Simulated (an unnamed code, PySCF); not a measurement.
Molecule: silicon monosulfide, SiS, charge 0, multiplicity 1. SMILES: [Si]=S
Geometry: optimised at B3LYP-D3(BJ)/def2-TZVP (unnamed code).

Wanted: enthalpy of formation at 298 K, in kcal/mol. Conventions: spin-orbit terms left out; 6-311+G** with 5d, 6d on Na to Ar in the unnamed code; non-relativistic; valence correlation only; UHF or UKS for open shells. Basis-set limits of correlation are two-point, X^-3; Hartree-Fock from the larger set (for Q and 5 zeta extrapolated as (X+1)exp(-9√X)). First-principles rows: single points at B3LYP-D3(BJ) geometries (unnamed code), with unscaled harmonic terms from B3LYP/6-31G* (unnamed code) at its own minima, enthalpies of formation by atomisation with measured atoms.

| species | coefficient | E at B3LYP/6-311+G** (unnamed code), Eh | E at M06-2X/def2-TZVPD (PySCF), Eh | H(298 K) - E, kcal/mol |
|---|---|---|---|---|
| [Si]=S | +1 | -687.74604 | -687.67954 | 3.19 |
| S atom | -1 | -398.13360 | -398.09479 | - |
| Si atom | -1 | -289.39468 | -289.34926 | - |

The atoms take no thermal term, since their enthalpies of formation at 0 K are used: the result is the sum of coefficient times E, plus the molecule's thermal term, plus number times (enthalpy of formation minus H(298) - H(0)) over the atoms. Measured values of the atoms (G2/97 table in ASE), kcal/mol:

```tsv
atom	number	enthalpy of formation of the gas at 0 K	H(298) - H(0) of the element's standard state
S	1	65.66	1.05
Si	1	106.60	0.76
```

Coupled cluster (unnamed code) is a level with limits of its own, used here on species with T1 under 0.025 (0.045 for open shells) and stable references: CCSD(T)/CBS(cc-pV(Q+d)Z,cc-pV(5+d)Z). Value to compare with, CCSD(T)/CBS(cc-pV(Q+d)Z,cc-pV(5+d)Z) (unnamed code): 26.6 kcal/mol. 1 Eh = 627.5095 kcal/mol.

Task: Work the quantity out at each level, and compare with CCSD(T)/CBS(cc-pV(Q+d)Z,cc-pV(5+d)Z) (unnamed code).

Result: 
- B3LYP/6-311+G**: the sum of coefficient times E is -0.21776 Eh, or -136.65 kcal/mol; the thermal terms add 3.19; the atoms' measured terms add 170.45. Result: 37.0 kcal/mol. Its difference against CCSD(T)/CBS(cc-pV(Q+d)Z,cc-pV(5+d)Z) (unnamed code) is 10.4 kcal/mol.
- M06-2X/def2-TZVPD: the sum of coefficient times E is -0.23549 Eh, or -147.77 kcal/mol; the thermal terms add 3.19; the atoms' measured terms add 170.45. Result: 25.9 kcal/mol. Its difference against CCSD(T)/CBS(cc-pV(Q+d)Z,cc-pV(5+d)Z) (unnamed code) is -0.7 kcal/mol.
